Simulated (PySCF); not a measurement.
Ionisation and electron attachment of nitrogen molecule

Molecule: `N#N` (N2). Optimised structure (Å), atoms numbered from 1:
```
N    -0.5412    0.0485   -0.0702
N     0.5467   -0.0460    0.0419
```

Level of theory: ωB97X-D3(BJ)/ma-def2-TZVP single points in PySCF, grid level 2; every species was optimised with PBE0-D3(BJ)/ma-def2-SVP. The prefix ma- adds one diffuse s and one diffuse p function on all atoms but H. ωB97X-D3(BJ) is ωB97X-V with D3(BJ) in place of VV10. Thermal corrections: PBE0-D3(BJ)/ma-def2-SVP frequencies, unscaled, ideal gas at 298.15 K and 1 bar, quasi-RRHO entropy.

Frontier levels of the parent: HOMO -14.97 eV, LUMO 1.72 eV.

Oxidation to the radical cation:
- Vertical ionisation energy (electronic): 16.00 eV
- Adiabatic ionisation energy (with zero-point energy): 16.00 eV
- Adiabatic, electronic part: 16.00 eV
- Vertical gap at the product's structure: 15.98 eV
- Inner reorganisation energy (four-point): 24 meV
- Relaxation of product / of parent: 1 / 22 meV
- ⟨S²⟩ of the product: 0.754
- Largest spin populations: N1 0.50, N2 0.50
- Largest changes of atomic charge: N1 0.50, N2 0.50
- Distances that move most (Å): N1–N2 1.098 → 1.109
- Potential in acetonitrile: 12.64 V absolute, 8.09 V against Fc+/Fc computed at 4.54 V (solvation -1 → -324 kJ/mol)

Vertical electron affinity to the radical anion: -2.05 eV. The extra electron is not bound at this structure, the number hangs on the basis, and the ion was not relaxed.

Solvents are IEF-PCM continua (electrostatics only, gas-phase structures); absolute potentials refer to an electron at rest in vacuum. Fc+/Fc in acetonitrile, 4.54 V, is ωB97X-D3(BJ)/ma-def2-TZVP on PBE0-D3(BJ)/def2-SVP structures with GFN2-xTB thermal terms. Benchmark calculations put it near 5.0 V in acetonitrile and DMSO, so it is about 0.5 V low, and the value against it can read up to that much too high.

Measured values (NIST Chemistry WebBook, evaluated or the median of agreeing entries): adiabatic ionisation energy 15.58 eV (computed 16.00, difference 0.41).

Note: the split of the reorganisation energy is sensitive to the structures, which come from another level (PBE0-D3(BJ)/ma-def2-SVP).

Structures, frequencies and single points took 12 s of wall time on 1 thread of Intel Xeon Platinum 8488C (shared host), launched as `OMP_NUM_THREADS=1 python redox_run.py task.json out`.

Differences come from unrounded values, so a last digit can differ from that of the printed terms.
